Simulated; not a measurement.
Input file:

```yaml
crystal:
  periodic: [false, false, false]
  atoms:
    - {symbol: B, position_ang: [-2.307267, 0.034738, 0.000000]}
    - {symbol: H, position_ang: [-2.904000, 1.068310, 0.000000]}
    - {symbol: H, position_ang: [-2.904000, -0.998833, 0.000000]}
    - {symbol: H, position_ang: [-0.689267, 0.034738, 0.000000]}
    - {symbol: Si, position_ang: [1.068733, 0.034738, 0.000000]}
    - {symbol: H, position_ang: [1.465168, -1.444775, 0.000000]}
basis:
  gaussian: {orbitals: 6-31G, fitting: {mean_field: def2-universal-jkfit}}
magnetization: {spin_polarized: false, initial_magnetization: 1}
hamiltonian: {pseudopotentials: {relativity: none}}
correlation: {method: mp2, electrons: valence}
scf: {lower_state_search: off}
```

```sh
$ dft run in.yaml --threads 1 --pin off --events-out ev --progress --plain --max-ram 2393MiB
```

(1) Roughly how long does this take on 1 thread of Arm Neoverse N1, shared host, and how much host memory?

```
these checks for a lower state are left out or cut short: stability, starts, cluster_reference, orbital_swaps, neighbouring_geometries, increment
275 factors; integrals over basis functions are off by at most 9.3e-2 eV
mean field evaluation 1: about -8589.9049 eV, gradient 1.3e1 eV
mean field evaluation 2: about -8590.8865 eV, gradient 3.6e0 eV
mean field evaluation 4: about -8591.0335 eV, gradient 3.3e-1 eV
mean field evaluation 8: about -8591.0346 eV, gradient 2.4e-6 eV
mean field -8591.03460126 eV, -315.7146983840 hartree, gradient 2.4e-6 eV, S^2 0.750000; 0 other end points of the search recorded, 0 dependent functions left out
6 core orbitals not correlated: weight in the atoms' cores, before any rotation towards them, 1.000 or more for the frozen orbitals, at most 0.000 for the correlated occupied ones
reference -8591.03460126 eV, -315.7146983840 hartree; 6, 5 occupied and 18, 19 virtual orbitals, 275 factors
second order -2.60365876 eV of doubles, -0.02348947 eV of singles
Total energy: -8593.66174949 eV, -315.8112443006 hartree
Checks for a lower state left out: stability, starts, cluster_reference, orbital_swaps, neighbouring_geometries, increment
```

## Answers

(1) 0.15 s wall and 0.18 GiB.
